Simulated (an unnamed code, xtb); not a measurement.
## C4H11N: 8 structures ranked

8 gas-phase structures of C4H11N, found in a search over its isomers (lower ones may exist). Each was relaxed with GFN2-xTB; where two conformers were screened, the lower at r2SCAN-D4/def2-SVP is listed:

A. `CCN(C)C`, a singlet
B. `CCNCC`, a singlet
C. `CC(C)CN`, a singlet
D. `CC[C@H](C)N`, a singlet
E. `CNC(C)C`, a singlet
F. `CCCCN`, a singlet
G. `CC(C)(C)N`, a singlet
H. `CCCNC`, a singlet

Question: Make a reasoned guess at their ranking by r2SCAN-D4/def2-SVP single-point energy.

Answer: Calculated order at r2SCAN-D4/def2-SVP: G (0.0), D (3.3), C (4.0), F (5.4), B (8.3), E (8.4), H (10.1), A (14.1) kcal/mol. Less than 1 kcal/mol parts D and C; B and E, so the order within those pairs means little.

Energies above the lowest of each column, in kcal/mol; the last columns are at PBE0-D3(BJ)/def2-SVP geometries and were run for some of them only (a dash: not run or not comparable):

```
structure  GFN2-xTB  HF/STO-3G  r2SCAN-D4/def2-SVP  PBE0-D3(BJ)/def2-SVP  CCSD(T)/def2-SVP + ΔMP2/def2-TZVPP
        G       0.0        0.0                 0.0                   0.0                                 0.0
        D       4.5        2.4                 3.3                   2.5                                 4.0
        C       3.7        2.5                 4.0                   3.1                                 4.9
        F       5.1        2.6                 5.4                   4.4                                   –
        B       3.3        2.1                 8.3                     –                                   –
        E       3.1        3.4                 8.4                     –                                   –
        H       4.2        3.4                10.1                     –                                   –
        A       1.6        5.6                14.1                     –                                   –
```

Every level run on G puts it lowest or level with the lowest. Flexible structures stand in one conformer each, not always the lowest. Frequencies (PBE0-D3(BJ)/def2-SVP) were run for C, D, G alone. ΔMP2 is the change of the MP2 energy from the smaller to the larger basis.

Over these structures GFN2-xTB departs from r2SCAN-D4/def2-SVP by 3.7 kcal/mol on average once a common shift is removed. The r2SCAN-D4/def2-SVP energy: about 1.2 s on a shared host. (unnamed code, xtb 6.7.1.)

Hardware for the timed runs behind this: 2 threads of Intel Xeon 6975P-C (Granite Rapids). The machines were shared with other jobs. The unnamed code was a development build.
